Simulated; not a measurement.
The input, for the program:

```yaml
crystal:
  periodic: [false, false, false]
  atoms:
    - {symbol: N, position_ang: [0.000000, -0.058160, 2.214672]}
    - {symbol: Si, position_ang: [0.000000, 0.085636, 0.645153]}
    - {symbol: Si, position_ang: [0.000000, -0.107473, -1.688146]}
    - {symbol: H, position_ang: [0.000000, 1.416707, -1.713659]}
basis:
  gaussian: {orbitals: cc-pVTZ}
magnetization: {spin_polarized: false}
correlation: {method: ccsdt_q, electrons: outside_noble_gas}
```

```sh
$ dft run in.yaml --threads 2 --pin off --events-out ev --progress --plain --max-ram 24576MiB --backend cuda --devices 0, --max-vram 18GiB
```

(1) Roughly how long does this take on 2 threads of AMD EPYC 7R13 with a shared H100 80 GB, shared host, and how much host memory?

```
1389 factors; integrals over basis functions are off by at most 2.0e-7 eV
mean field evaluation 1: about -17207.7213 eV, gradient 5.7e1 eV
mean field evaluation 2: about -17207.9126 eV, gradient 5.8e1 eV
mean field evaluation 4: about -17217.1250 eV, gradient 9.1e0 eV
mean field evaluation 8: about -17217.7274 eV, gradient 1.1e0 eV
mean field evaluation 16: about -17217.7643 eV, gradient 1.2e-5 eV
mean field evaluation 32: about -17205.2314 eV, gradient 4.4e1 eV
mean field evaluation 64: about -17202.3368 eV, gradient 5.6e-3 eV
mean field evaluation 96: about -17217.7604 eV, gradient 6.5e-1 eV
mean field evaluation 128: about -17210.0446 eV, gradient 1.0e0 eV
mean field evaluation 160: about -17197.8491 eV, gradient 3.7e1 eV
...
cycle  15  -13.17617347 eV  change   -5.1e-5 eV  update   1.3e-4
cycle  16  -13.17596305 eV  change    2.1e-4 eV  update   7.6e-5
cycle  17  -13.17591525 eV  change    4.8e-5 eV  update   5.1e-5
cycle  18  -13.17591371 eV  change    1.5e-6 eV  update   3.1e-5
cycle  19  -13.17586592 eV  change    4.8e-5 eV  update   1.8e-5
cycle  20  -13.17583843 eV  change    2.7e-5 eV  update   1.2e-5
cycle  21  -13.17583631 eV  change    2.1e-6 eV  update   8.6e-6
cycle  22  -13.17583700 eV  change   -6.8e-7 eV  update   3.9e-6
cycle  23  -13.17583219 eV  change    4.8e-6 eV  update   2.3e-6
cycle  24  -13.17583205 eV  change    1.3e-7 eV  update   1.4e-6
perturbative correction -0.16596779 eV, -0.0060992039 hartree
Total energy: -17231.10613040 eV, -633.2314706289 hartree
```

Results:

(1) 32 s wall and 0.98 GiB.
